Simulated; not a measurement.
Mulliken charges of `C=C1CC1F` from ωB97M-V/def2-TZVPP (PBE0-D4/def2-TZVP geometry).

```tsv
atom	x (Å)	y (Å)	z (Å)	charge (e)
C1	-1.121	0.444	1.174	-0.215
C2	-0.203	0.096	0.301	-0.040
C3	0.661	-0.946	-0.269	-0.151
C4	0.596	0.444	-0.860	0.109
F5	-0.017	0.605	-2.070	-0.217
H6	-1.563	1.435	1.155	0.114
H7	-1.472	-0.247	1.933	0.112
H8	0.170	-1.735	-0.832	0.108
H9	1.576	-1.245	0.234	0.092
H10	1.457	1.098	-0.763	0.087
```

Problem. By hand: the dipole of these point charges (1 e Å = 4.8032 D).

Solution. Σ q r = (0.165, -0.110, 0.345) e Å, of length 0.398 e Å = 1.91 D.

Problem. How does the dipole of the full density compare? (Estimate.)

Solution. The program gave: (0.144, -0.090, 0.303) e Å, 1.67 D; the point charges give 1.14 times that, at 1° from its direction.

Point charges leave out the atoms' own dipoles, such as those of lone pairs, and Mulliken's split depends on the basis, so the close match here is no proof of good charges.

Wall-clock times of runs on this molecule (10 atoms): PBE0-D4/def2-TZVPP single point, 3.8 s; PBE0-D4/def2-TZVP vibrational analysis, 4.7 min. They ran on 2 threads of Intel Xeon Platinum 8259CL. The hosts were shared, and the program was a development build.
